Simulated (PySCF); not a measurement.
# HNS: geometry

What geometry should HNS (`N=S`) show?

Programs: PySCF 2.14.0. Each step states its level of theory. These are calculated values for one molecule in the gas phase, unless marked as measured. Atoms are numbered from 0 throughout.

1 further run of the same task is left out (for a known fault of the program).

### 1 The starting structure

3 atoms, charge 0, multiplicity 1; geometry from: GFN2-xTB. The atoms were then displaced at random by about 0.01 Å, so the start is not that level's minimum.

Bonds of the start (Å): N0–S1 1.51, N0–H2 1.04.

### 2 Relaxing the molecule at PBE0-D3(BJ)/def2-TZVP

The job: settings as JSON, then the geometry in Å.

```
{"job": {"xc": "PBE0", "basis": "def2-TZVP", "d3": "d3bj", "grid": 2, "shake": 0.01, "kind": "geom"}, "charge": 0, "multiplicity": 1}
N     -0.221860     0.383110     0.001160
S      1.208840    -0.094690    -0.013300
H     -0.980960    -0.323360    -0.007030
```

The run is started by

```console
$ OMP_NUM_THREADS=1 python probes_run.py task.json out
```

One launch serves the whole session: the jobs run in the order shown.

Log:

```text
step   0  E = -453.29815753  max force = 0.046186
step   1  E = -453.30121900  max force = 0.014064
step   2  E = -453.30156433  max force = 0.003095
step   3  E = -453.30157524  max force = 0.000875
step   4  E = -453.30157710  max force = 0.000034
optimisation converged
```

Wall time 8.4 s (1 thread of Arm Neoverse N1, shared host); peak memory 0.31 GiB.

Along the way:

```
step  energy from step 0 (eV)  largest force component (eV/Å)
   0                   0.0000                          2.3750
   1                  -0.0833                          0.7232
   2                  -0.0927                          0.1592
   3                  -0.0930                          0.0450
   4                  -0.0931                          0.0017
```

Distances of close pairs at the start and the end, largest changes first:

```
 bond  before (Å)  after (Å)  change (Å)
N0–S1       1.508      1.555      +0.046
N0–H2       1.037      1.028      -0.009
```

The end geometry:

```
N    -0.3540    0.3071   -0.1989
S     1.0335   -0.3124   -0.5271
H    -0.6736   -0.0286    0.7191
```

```
                         at the end point                  value
  point group (found at 0.08 Å tolerance)                     Cs
rotational constants (GHz, main isotopes)  594.5, 19.728, 19.095
                        dipole moment (D)                   1.50
```

### 3 Results

| quantity | value |
| --- | --- |
| point group | Cs |
| rotational constants (main isotopes) | 594.46, 19.73, 19.09 GHz |

In words: The optimisation took 4 steps and gained 0.093 eV; among the close pairs (by a distance rule), N0–S1 changed most, from 1.508 to 1.555 Å.
